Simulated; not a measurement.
The multiplicity was assumed; other spin states weren't computed.

B3LYP has the VWN-RPA correlation part, as in Gaussian. 

Cartesian coordinates (Å):
```xyz
19

Mn     0.0007    -0.0018     0.0011
O      2.1862    -0.0009    -0.0043
H      2.7753     0.7802    -0.0066
H      2.7785    -0.7797    -0.0047
O      0.0030     2.1840    -0.0005
H      0.0023     2.7753     0.7790
H      0.0039     2.7739    -0.7810
O      0.0014     0.0023     2.1867
H      0.7808     0.0028     2.7780
H     -0.7791     0.0044     2.7767
O     -2.1850     0.0010     0.0028
H     -2.7747     0.7816     0.0029
H     -2.7766    -0.7783     0.0015
O     -0.0039    -2.1872     0.0013
H     -0.0033    -2.7783     0.7809
H     -0.0053    -2.7775    -0.7789
O     -0.0013    -0.0011    -2.1846
H      0.7784     0.0007    -2.7756
H     -0.7815    -0.0014    -2.7748
```
Charge +2, spin multiplicity 6.

Problem. Estimate the highest occupied spin orbital, charge on the central atom (Mulliken) and total energy that the program with B3LYP-D3(BJ)/def2-TZVP // PBE-D3(BJ)/def2-SVP returns for this input.

Solution. 
The highest occupied spin orbital is -15.44 eV. The charge on the central atom (Mulliken) is 1.19 e and the total energy is -1609.4408 Ha.
